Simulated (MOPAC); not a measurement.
Species: C₂H₄N, net charge 0, doublet state. SMILES: [CH]1CN1

Atoms: C1, N2, C3, H4, H5, H6, H7. Bonds: C1-N2, C1-C3, C1-H6, N2-C3, N2-H4, C3-H5, C3-H7.

Bond lengths (Å) and angles (degrees) optimised at AM1 with MOPAC; PM7 with MOPAC; MNDO with MOPAC, each started from the B3LYP-D3(BJ)/def2-TZVP structure (unnamed code) of the last column. A row stands for all coordinates that are equal there; 10 of 19 kinds are shown. No wavenumbers were computed at MNDO, so these may be saddle points.

| coordinate | AM1 | PM7 | MNDO | B3LYP-D3(BJ)/def2-TZVP |
|---|---|---|---|---|
| C1-N2 | 1.390 | 1.380 | 1.419 | 1.391 |
| C1-C3 | 1.457 | 1.467 | 1.470 | 1.462 |
| C1-H6 | 1.070 | 1.035 | 1.060 | 1.082 |
| N2-C3 | 1.470 | 1.497 | 1.500 | 1.488 |
| N2-H4 | 1.000 | 1.005 | 1.009 | 1.017 |
| C3-H5 | 1.111 | 1.094 | 1.100 | 1.083 |
| C3-H7 | 1.111 | 1.089 | 1.101 | 1.087 |
| N2-C1-C3 | 62.1 | 63.4 | 62.5 | 62.8 |
| C1-N2-C3 | 61.2 | 61.2 | 60.4 | 60.9 |
| C1-C3-N2 | 56.7 | 55.5 | 57.1 | 56.2 |

Mean signed difference of all 7 bond lengths from B3LYP-D3(BJ)/def2-TZVP: AM1 0.000 Å, PM7 -0.006 Å, MNDO 0.007 Å.
